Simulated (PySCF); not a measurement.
Relative stability

The two ends of one reaction step of C₂H₃Cl₂F, singlet (PBE0-D4/def2-TZVP).

A:

```
8
angstrom
F -0.8001 -1.1886 1.9968
C 0.0503 -0.0258 -0.9321
Cl 1.0131 -1.3078 -1.5308
Cl -1.4802 0.1274 -1.6824
C 0.4601 0.7886 0.0338
H 1.4448 0.6696 0.4654
H -0.1725 1.6004 0.3671
H -0.4643 -0.6819 1.2939
```

B:

| atom | x (Å) | y (Å) | z (Å) |
| --- | --- | --- | --- |
| F1 | -0.2455 | -1.5651 | 0.6102 |
| C2 | -0.2656 | -0.5155 | -0.2358 |
| Cl3 | 0.6063 | -0.9954 | -1.7074 |
| Cl4 | -1.9633 | -0.1854 | -0.6414 |
| C5 | 0.3779 | 0.6792 | 0.4078 |
| H6 | 1.4096 | 0.4312 | 0.6592 |
| H7 | 0.3621 | 1.5265 | -0.2744 |
| H8 | -0.1723 | 0.9297 | 1.3154 |

Program: PySCF 2.14 with density fitting (its default auxiliary sets; JK sets also for MP2 and CCSD(T)). Basis: def2-TZVPP. Cores are frozen in the correlated methods. B3LYP uses VWN-RPA correlation.

Question: Which structure is lower at CCSD(T), and by how much? (An estimate is asked for; the value comes from the calculation.)

Answer: The calculation gives: B, by 65.2 kJ/mol (electronic energy, against the other). By their contacts, A is a complex of C₂H₂Cl₂ (C=C(Cl)Cl) + HF and B is C₂H₃Cl₂F (CC(F)(Cl)Cl).

All methods give the same order:

| method | E(B) − E(A) (kJ/mol) |
| --- | --- |
| SPW92 | -93.8 |
| PBE-D4 | -67.4 |
| r2SCAN-D4 | -79.6 |
| PBE0-D4 | -77.5 |
| B3LYP-D4 | -63.8 |
| BHLYP-D4 | -77.1 |
| wB97M-V | -79.0 |
| HF | -78.0 |
| MP2 | -61.4 |
| CCSD | -68.2 |
| CCSD(T) | -65.2 |

The T1 diagnostic stays at or below 0.011.

For scale, one of the runs: CCSD(T)/def2-TZVPP, 219 basis functions, launched by `OMP_NUM_THREADS=4 python run.py`. Hardware: 4 CPU threads of an Intel Xeon, shared host. Wall time 20 min; peak host memory 4 GiB.
